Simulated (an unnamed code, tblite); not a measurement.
Removing an electron: C5⁻. Charge -1, multiplicity 2. Geometry: PBE-D4/def2-SVPD. The unnamed code, gas phase; energy differences of separate SCF runs; the oxidised species is a singlet (the triplet lies 1.90 eV higher at PBE0-D4/def2-TZVPD).

| atom | x (Å) | y (Å) | z (Å) |
| --- | --- | --- | --- |
| C1 | -0.7097 | -0.8669 | -0.6854 |
| C2 | 0.7135 | 0.8758 | 0.6699 |
| C3 | 1.4187 | 1.7385 | 1.3398 |
| C4 | -1.4139 | -1.7291 | -1.3570 |
| C5 | -0.0085 | -0.0184 | 0.0326 |

The xTB rows come from tblite. Correlated methods freeze 5 core orbitals. In CCSD on the charge -1 doublet the largest single amplitude is 0.21, so its Hartree–Fock determinant may place the open shell otherwise than the density functionals do. The structure comes from a short search, and lower isomers may exist.

```json
{"level": "GFN2-xTB", "−HOMO (eV)": "–", "vertical IE (eV)": "6.54", "−LUMO (eV)": "–", "HOMO–LUMO gap (eV)": "–", "remarks": "–"}
{"level": "r2SCAN-D4/def2-TZVPD", "−HOMO (eV)": "0.37", "vertical IE (eV)": "3.04", "−LUMO (eV)": "-0.30", "HOMO–LUMO gap (eV)": "0.67", "remarks": "restricted SCF unstable in HF (singlet)"}
{"level": "PBE0-D4/def2-TZVPD", "−HOMO (eV)": "1.14", "vertical IE (eV)": "3.07", "−LUMO (eV)": "-0.97", "HOMO–LUMO gap (eV)": "2.11", "remarks": "restricted SCF unstable in HF (singlet)"}
{"level": "CCSD(T)/def2-TZVPPD", "−HOMO (eV)": "–", "vertical IE (eV)": "2.71", "−LUMO (eV)": "–", "HOMO–LUMO gap (eV)": "–", "remarks": "large T1 (0.025) (singlet), large T1 (0.055) (-1 doublet), restricted SCF unstable (singlet), spin-contaminated (⟨S²⟩ 1.32) (-1 doublet)"}
```

Q: Estimate the rows for GFN1-xTB, PBE-D4/def2-TZVPD, CCSD/def2-TZVPPD.

A: 
| level | −HOMO (eV) | vertical IE (eV) | −LUMO (eV) | HOMO–LUMO gap (eV) | remarks |
| --- | --- | --- | --- | --- | --- |
| GFN1-xTB | – | 6.94 | – | – | – |
| PBE-D4/def2-TZVPD | 0.02 | 2.87 | -0.20 | 0.22 | restricted SCF unstable in HF (singlet) |
| CCSD/def2-TZVPPD | – | 3.01 | – | – | large T1 (0.025) (singlet), large T1 (0.055) (-1 doublet), restricted SCF unstable (singlet), spin-contaminated (⟨S²⟩ 1.32) (-1 doublet) |

Run but left out: HF/def2-TZVPPD, MP2/def2-TZVPPD (doublet: ⟨S²⟩ 1.32, where a pure state has 0.75).  HOMO and LUMO are the levels of the spin that leaves or enters (xTB has no such levels and no spin-polarisation term). Other spin states of the ions may lie lower, which would lower the ionisation energy or raise the affinity. Raw xTB energy differences between charge states are shifted by several eV; the methods need an empirical correction for them.

Wall times with 5 atoms in the input: PBE-D4/def2-TZVPD single point in the unnamed code (2 runs), 0.85 to 3 s each on 4 threads; PBE0-D4/def2-TZVPD single point in the unnamed code (2 runs), 1.2 to 4.2 s each on 4 threads; r2SCAN-D4/def2-TZVPD single point in the unnamed code (2 runs), 1.6 to 7 s each on 4 threads; CCSD(T)/def2-TZVPPD single point in the unnamed code (2 runs), 21 s to 6.9 min each on 4 threads. They ran on Arm Neoverse V2. The times give a sense of scale, and aren't a controlled comparison. The hosts were shared, so the times are rough. The unnamed code was a development build.
